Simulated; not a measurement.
# What a trial cell of TaCd3 relaxes into

The calculation used an electronic-structure code, DFT PBE, scalar-relativistic, plane waves, PAW. Cutoff 420 eV, Γ-centred k mesh, Gaussian smearing, no spin polarisation in the final step.

TaCd3 was placed on the TiAl3 (D0_22) structure type (I4/mmm, No. 139), with Ta in place of Ti, Cd in place of Al, at a guessed volume.

```yaml
crystal:
  lattice:
    - [-2.14861, 2.14861, 4.79950]
    - [2.14861, -2.14861, 4.79950]
    - [2.14861, 2.14861, -4.79950]
  atoms:
    - { symbol: Ta, position: [0.00000, 0.00000, 0.00000] }
    - { symbol: Cd, position: [0.50000, 0.50000, 0.00000] }
    - { symbol: Cd, position: [0.25000, 0.75000, 0.50000] }
    - { symbol: Cd, position: [0.75000, 0.25000, 0.50000] }
```

Cell and atoms relax at zero pressure; the relaxation can't lower the symmetry of the start. After a coarse first stage the cell is made exact in the group found at 0.06 Å.

The zero of energy is the elements' standard structures at the same level; no fitted shifts are applied.

Task: Which crystal results?

Result: It keeps I4/mmm (No. 139). The result has the TiAl3 (D0_22) structure. Conventional cell: a = 4.283 Å, c = 8.882 Å. Ta has 12 Cd at 3.03–3.08 Å; around Cd on Wyckoff site b (1 atom of the primitive cell) lie 4 Ta at 3.03 Å and 8 Cd at 3.08 Å; around Cd on Wyckoff site d (2 atoms of the primitive cell) lie 8 Cd at 3.03–3.08 Å and 4 Ta at 3.08 Å.

```
Ta Cd
1.0
    -2.14160    2.14160    4.44093
     2.14160   -2.14160    4.44093
     2.14160    2.14160   -4.44093
Ta Cd
1 3
Direct
  0.00000 0.00000 0.00000
  0.50000 0.50000 0.00000
  0.25000 0.75000 0.50000
  0.75000 0.25000 0.50000
```

Task: What are its volume, energy, density and gap?

Result: The volume per atom is 20.37 Å³ and the density is 10.56 g/cm³. The energy over the elements is 0.49 eV/atom. The gap on the 14×14×14 mesh is 0 eV (a metal).

The final run used a 14×14×14 mesh on its 4-atom cell and 0.10 eV smearing. The k mesh leaves about 4 meV/atom of noise in metals. Spin–orbit coupling is left out. Symmetry constrained the relaxation, so the result can be a saddle point. The steps took about 2.3 core-minutes in all.